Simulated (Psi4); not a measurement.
# LiCl (SMILES [Li][Cl]): wB97X/cc-pVTZ

Aim: the vertical singlet–triplet gap of LiCl at wB97X/cc-pVTZ, from 2 runs. 

The calculation is run with Psi4 1.11.

2 further runs of the same task are left out: 2 that didn't finish.

**1. Starting point**

LiCl: 2 atoms, total charge 0, spin state singlet. SMILES: `[Li][Cl]`. The coordinates come from a PBE0-D4/def2-TZVP relaxation.

Bond lengths: Li1–Cl2 2.014 Å.

**2. Energy and gradient at wB97X/cc-pVTZ**

File input.in:

```
memory 2200 mb

molecule m {
  Li     0.857060    -0.306110     0.430800
  Cl    -0.857060     0.306110    -0.430800
  symmetry c1
}

set {
  reference rks
  puream true
  e_convergence 1e-09
  d_convergence 1e-08
  scf_type pk
  dft_radial_points 99
  dft_spherical_points 590
}

e, wfn = gradient("wb97x/cc-pVTZ", return_wfn=True)
oeprop(wfn, "MULLIKEN_CHARGES", "QUADRUPOLE", "LOWDIN_CHARGES", title="WB97X")
```

Launch:

```console
$ psi4 input.in input.out -n 1
```

input.out:

```text
[...]
  Running in c1 symmetry.
[...]
  Nuclear repulsion =   13.401573267131242
[...]
  Multiplicity = 1
[...]
  Nalpha       = 10
  Nbeta        = 10
[...]
    Number of basis functions: 64
[...]
   @RKS iter   1:  -467.74500892525003   -3.93543e-01   5.65261e-03 DIIS/ADIIS
[...]
   @RKS iter  10:  -467.81421184240912   -1.13687e-12   2.21512e-09 DIIS
[...]
    Orbital Energies [Eh]
    ---------------------
    Doubly Occupied:
       1A   -101.419475     2A     -9.446453     3A     -7.202718
       4A     -7.202150     5A     -7.202150     6A     -2.135775
       7A     -0.835428     8A     -0.375244     9A     -0.351552
      10A     -0.351552
[...]
  @RKS Final Energy:  -467.81421184240912
   => Energetics <=
    Nuclear Repulsion Energy =             13.4015732671312424
    One-Electron Energy =                -673.8382023061038808
    Two-Electron Energy =                 215.4818811511135550
    DFT Exchange-Correlation Energy =     -22.8594639545500016
    Empirical Dispersion Energy =           0.0000000000000000
    VV10 Nonlocal Energy =                  0.0000000000000000
    Total Energy =                       -467.8142118424091223
[...]
  -Total Gradient:
     Atom            X                  Y                   Z
    ------   -----------------  -----------------  -----------------
       1       -0.000000000000    -0.000000000000    -0.004411163724
       2        0.000000000000    -0.000000000000     0.004322948863
[...]
 Multipole Moments:
 ------------------------------------------------------------------------------------
     Multipole            Electronic (a.u.)      Nuclear  (a.u.)        Total (a.u.)
 ------------------------------------------------------------------------------------
 L = 1.  Multiply by 2.5417464519 to convert [e a0] to [Debye]
 Dipole X            :          0.0000000           -0.0000000           -0.0000000
 Dipole Y            :          0.0000000            0.0000000            0.0000000
 Dipole Z            :          4.0683644           -1.3020944            2.7662700
 Magnitude           :                                                    2.7662700
 L = 2.  Multiply by 1.3450342976 to convert [e a0^2] to [Debye ang]
 Quadrupole XX       :        -12.1959049            0.0000000          -12.1959049
 Quadrupole XY       :          0.0000000           -0.0000000            0.0000000
[...]
  Mulliken Charges: (a.u.)
   Center  Symbol    Alpha    Beta     Spin     Total
       1    LI     1.31159  1.31159  0.00000  0.37682
       2    CL     8.68841  8.68841  0.00000 -0.37682
   Total alpha = 10.00000, Total beta = 10.00000, Total charge = -0.00000
  Lowdin Charges: (a.u.)
   Center  Symbol    Alpha    Beta     Spin     Total
       1    LI     1.68680  1.68680  0.00000 -0.37361
       2    CL     8.31320  8.31320  0.00000  0.37361
  Total alpha = 10.00000, Total beta = 10.00000, Total charge = -0.00000
[...]
```

Run time: 61 s. Hardware: 1 thread of Intel Xeon at 2.50GHz (Skylake/Cascade Lake), shared host; peak memory 0.68 GiB.

**3. The triplet at the same level**

File clli.xyz:

```xyz
2
ClLi
Li     0.857060    -0.306110     0.430800
Cl    -0.857060     0.306110    -0.430800
```

File run.py:

```python
import psi4

psi4.set_memory(2200000000)
psi4.set_num_threads(1)
psi4.core.set_output_file('psi4.out', False)

with open('clli.xyz') as f:
    atoms = ''.join(f.readlines()[2:])
geom = psi4.geometry('0 3\n' + atoms + 'symmetry c1\nno_reorient\nno_com')

options = {'basis': 'cc-pVTZ', 'reference': 'uks', 'puream': True, 'e_convergence': 1e-09, 'd_convergence': 1e-08, 'scf_type': 'pk', 'dft_radial_points': 99, 'dft_spherical_points': 590, 'maxiter': 100}
psi4.set_options(options)

e_tot, wfn = psi4.gradient('wb97x', molecule=geom, return_wfn=True)
print('gradient / Eh bohr^-1')
print(e_tot.np.round(6))
print(f'energy = {wfn.energy():.10f} Eh')
```

Launch:

```console
$ python run.py
```

psi4.out:

```text
[...]
  Running in c1 symmetry.
[...]
  Nuclear repulsion =   13.401573267131239
[...]
  Multiplicity = 3
[...]
  Nalpha       = 11
  Nbeta        = 9
[...]
    Number of basis functions: 64
[...]
   @UKS iter   1:  -467.60229884507999   -2.50833e-01   2.23407e-03 ADIIS/DIIS
[...]
   @UKS iter  11:  -467.61198989695555   -3.37081e-11   7.23001e-09 DIIS
[...]
   @S^2 Observed:                2.003511310E+00
[...]
    Orbital Energies [Eh]
    ---------------------
    Alpha Occupied:
       1A   -101.653804     2A     -9.676750     3A     -7.449386
       4A     -7.427564     5A     -7.426879     6A     -2.119466
       7A     -1.057719     8A     -0.591998     9A     -0.558469
      10A     -0.538049    11A     -0.168091
    Alpha Virtual:
      12A      0.024957    13A      0.028754    14A      0.036938
      15A      0.100296    16A      0.104769    17A      0.118830
      18A      0.174552    19A      0.182714    20A      0.182745
      21A      0.215893    22A      0.221826    23A      0.235671
      24A      0.328398    25A      0.341650    26A      0.358352
[...]
  @UKS Final Energy:  -467.61198989695555
   => Energetics <=
    Nuclear Repulsion Energy =             13.4015732671312389
    One-Electron Energy =                -670.1014183272260425
    Two-Electron Energy =                 211.8403893275985013
    DFT Exchange-Correlation Energy =     -22.7525341644591599
    Empirical Dispersion Energy =           0.0000000000000000
    VV10 Nonlocal Energy =                  0.0000000000000000
    Total Energy =                       -467.6119898969555493
[...]
 Multipole Moments:
 ------------------------------------------------------------------------------------
     Multipole            Electronic (a.u.)      Nuclear  (a.u.)        Total (a.u.)
 ------------------------------------------------------------------------------------
 L = 1.  Multiply by 2.5417464519 to convert [e a0] to [Debye]
 Dipole X            :         21.1799100          -22.6745214           -1.4946114
 Dipole Y            :         -7.5646772            8.0984969            0.5338197
 Dipole Z            :         10.6460519          -11.3973162           -0.7512643
 Magnitude           :                                                    1.7559114
[...]
  -Total Gradient:
     Atom            X                  Y                   Z
    ------   -----------------  -----------------  -----------------
       1       -0.038088741390     0.013603883774    -0.019145252130
       2        0.038026138315    -0.013581524276     0.019113784782
[...]
```

On the terminal:

```text
gradient / Eh bohr^-1
[[-0.038089  0.013604 -0.019145]
 [ 0.038026 -0.013582  0.019114]]
energy = -467.6119898970 Eh
```

It took 63 s on 1 thread of Intel Xeon at 2.50GHz (Skylake/Cascade Lake), shared host; peak memory 0.67 GiB.

**4. Results**

Level: wB97X/cc-pVTZ.

| quantity | value |
| --- | --- |
| singlet: total energy | -467.81421 Eh |
| singlet: dipole moment | 7.03 D |
| singlet: HOMO energy | -9.57 eV |
| singlet: LUMO energy | 0.04 eV |
| singlet: HOMO–LUMO gap | 9.60 eV |
| singlet: largest force on an atom | 0.227 eV/Å |
| triplet: total energy | -467.61199 Eh |
| triplet: dipole moment | 4.46 D |
| triplet: HOMO energy (highest over α and β) | -4.57 eV |
| triplet: ⟨S²⟩ | 2.004 |
| triplet: largest force on an atom | 2.301 eV/Å |
| vertical energy of the triplet above the singlet | 5.503 eV |

**Reading.** At this shape the triplet lies 5.50 eV (531 kJ/mol) above the singlet.
